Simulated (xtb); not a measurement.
xtb input (GFN2-xTB):

```bash
xtb mol.xyz --gfn 2 --ohess tight --chrg 0 --uhf 1
```
mol.xyz:
```
11

O     -0.21506798    -0.83565479    -0.09042847
C     -0.21244760     0.57942002    -0.06654230
C      1.07930016    -1.35019079    -0.06388404
C     -1.63979772     1.07545264    -0.09350785
H      0.32942289     1.01377598     0.77318501
H      0.27172340     1.02799643    -0.98635683
H      1.02784127    -2.42237020    -0.04656496
H      1.61921689    -0.98882666    -0.94739908
H      1.65328580    -1.00176266     0.80072998
H     -2.17163452     0.68276525     0.84427854
H     -1.74570846     2.12701912    -0.07162054
```

End of the output:

```
   ------------------------------------------------------------------------
    298.15    0.696200E-02    0.964144E-01    0.350721E-01    0.613422E-01
   ------------------------------------------------------------------------

         :::::::::::::::::::::::::::::::::::::::::::::::::::::
         ::                  THERMODYNAMIC                  ::
         :::::::::::::::::::::::::::::::::::::::::::::::::::::
         :: total free energy         -13.891687440106 Eh   ::
         ::.................................................::
         :: total energy              -13.953029681036 Eh   ::
         :: zero point energy           0.089452392903 Eh   ::
         :: G(RRHO) w/o ZPVE           -0.028110151972 Eh   ::
         :: G(RRHO) contrib.            0.061342240930 Eh   ::
         :::::::::::::::::::::::::::::::::::::::::::::::::::::

optimized geometry written to: xtbopt.xyz

           -------------------------------------------------
          | TOTAL ENERGY              -13.953029681036 Eh   |
          | TOTAL ENTHALPY            -13.856615292775 Eh   |
          | TOTAL FREE ENERGY         -13.891687440106 Eh   |
          | GRADIENT NORM               0.000092553096 Eh/α |
          | HOMO-LUMO GAP               9.449954772096 eV   |
           -------------------------------------------------

------------------------------------------------------------------------
------------------------------------------------------------------------
 total:
 SCF:
 ANC optimizer:
 analytical hessian:
```
